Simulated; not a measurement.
**Molecular dynamics of BF2H**

Input:

```yaml
crystal:
  periodic: [false, false, false]
  atoms:
    - { symbol: B, position_ang: [-0.327999, 4.0e-06, 0.341632] }
    - { symbol: H, position_ang: [0.871038, 8.0e-06, 1.025979] }
    - { symbol: F, position_ang: [1.493826, -1.0e-05, 0.06542] }
    - { symbol: F, position_ang: [-0.913165, -2.0e-06, -0.78423] }
basis:
  gaussian: { orbitals: def2-SVP }
hamiltonian:
  xc: b3lyp
  dispersion: d4
md:
  timestep: 0.5
  n_steps: 200
  ensemble: nve
  temperature: 300.0
  initial_velocities: maxwell_boltzmann
  seed: 7336
```

Command:

```bash
$ dft run input.yaml --threads 1 --pin off --max-ram 2048MiB --backend cpu --events-out ev --progress --plain --runs-dir out
```

It starts at the highest image of a converged band. Of that band: Neighbouring images differ by up to 1.9 eV, so the band resolves the path poorly. A vibrational analysis at the climbing image gives one clearly imaginary mode, 1228i cm⁻¹: a first-order saddle point.

Output, in part (step lines, the closing report, with atoms numbered from 0):

```
md step     0: t =     0.00 fs  T =   300.0 K  F+E_penalty+E_count = -6120.11455813 eV  E_kin = 0.077556 eV  conserved = -6120.03700213 eV  (23 SCF iters)
md step     1: t =     0.50 fs  T =   301.1 K  F+E_penalty+E_count = -6120.11484261 eV  E_kin = 0.077843 eV  conserved = -6120.03699983 eV  (28 SCF iters)
md step     2: t =     1.00 fs  T =   303.7 K  F+E_penalty+E_count = -6120.11549533 eV  E_kin = 0.078503 eV  conserved = -6120.03699257 eV  (28 SCF iters)
md step     3: t =     1.50 fs  T =   308.1 K  F+E_penalty+E_count = -6120.11663982 eV  E_kin = 0.079658 eV  conserved = -6120.03698137 eV  (28 SCF iters)
md step     4: t =     2.00 fs  T =   315.2 K  F+E_penalty+E_count = -6120.11846433 eV  E_kin = 0.081497 eV  conserved = -6120.03696760 eV  (27 SCF iters)
md step     5: t =     2.50 fs  T =   325.9 K  F+E_penalty+E_count = -6120.12120127 eV  E_kin = 0.084248 eV  conserved = -6120.03695287 eV  (28 SCF iters)
md step     6: t =     3.00 fs  T =   341.0 K  F+E_penalty+E_count = -6120.12510182 eV  E_kin = 0.088162 eV  conserved = -6120.03693957 eV  (27 SCF iters)
md step     7: t =     3.50 fs  T =   361.6 K  F+E_penalty+E_count = -6120.13040380 eV  E_kin = 0.093474 eV  conserved = -6120.03693017 eV  (28 SCF iters)
[... lines left out ...]
Total energy: -6120.39022326 eV, -224.9201921552 hartree
Atom 0 at    -2.059394    -0.002328     0.063218 Å, force    -0.654383    -0.000503     0.311792 eV/Å
Atom 1 at     2.874667    -0.022302    -0.766465 Å, force     0.746885    -0.039713    -1.149801 eV/Å
Atom 2 at     2.383463     0.003877    -0.008879 Å, force    -0.791463     0.039643     1.147682 eV/Å
Atom 3 at    -0.923953    -0.001379    -0.456413 Å, force     0.698961     0.000572    -0.309673 eV/Å
Dipole moment:     0.462257    -0.010579    -0.423190 e Å
```

The steps, from the saved trajectory:

```tsv
time (fs)	T (K)	potential energy less start (eV)	conserved less start (meV/atom)
0.0	300	0.000	0.00
3.0	341	-0.011	0.02
6.0	554	-0.066	-0.01
9.0	842	-0.140	0.02
12.0	1295	-0.258	-0.12
15.0	1481	-0.305	0.01
18.0	1682	-0.357	-0.01
21.0	1841	-0.399	-0.14
24.0	1882	-0.409	-0.03
27.0	1920	-0.419	0.07
30.0	1938	-0.424	-0.06
33.0	1963	-0.430	-0.13
36.0	1903	-0.414	0.01
39.0	1813	-0.391	0.04
42.0	1837	-0.398	-0.15
45.0	1802	-0.389	-0.13
48.0	1713	-0.365	0.04
51.0	1726	-0.369	-0.02
54.0	1718	-0.367	-0.14
57.0	1647	-0.348	-0.04
60.0	1585	-0.332	0.08
63.0	1554	-0.324	-0.03
66.0	1556	-0.325	-0.15
69.0	1506	-0.312	-0.04
72.0	1463	-0.300	0.05
75.0	1519	-0.316	-0.12
78.0	1506	-0.312	-0.15
81.0	1423	-0.290	0.02
84.0	1420	-0.289	0.04
87.0	1427	-0.292	-0.10
90.0	1393	-0.283	-0.09
93.0	1357	-0.273	0.06
96.0	1371	-0.277	0.01
99.0	1428	-0.292	-0.16
```

All steps were run. The conserved energy stayed within 0.17 meV per atom of its start (net change -0.014 meV per atom), so the integration is sound. The kinetic energy rose, since the run started high on the potential surface and went downhill. It ends in pieces (BF + FH), so much of that is their flight and rotation, not heat. A run of 0.1 ps of so small a system gives no equilibrium averages. The orbitals stay closed-shell, which can raise the energy where a bond breaks towards radicals; this wasn't checked here.

Between its relaxed ends the band would form H2–F3 and break B1–H2, B1–F3. These pairs go: H2–F3 1.14 → 0.90 Å, B1–H2 1.38 → 5.00 Å, B1–F3 1.84 → 4.44 Å. In the last frame they stand as after the step (other bonds may differ from the relaxed reactants and products). It ends as BF + FH. Pairs count as bonded within 1.25 times the sum of covalent radii (0.12 Å more for H–H).

Last frame:

```xyz
4
Properties=species:S:1:pos:R:3
B -2.059 -0.002 0.063
H 2.875 -0.022 -0.766
F 2.384 0.004 -0.009
F -0.924 -0.001 -0.456
```

The run took 2.5 min on 1 thread of Arm Neoverse V1, on a shared host, peak memory 0.089 GiB.
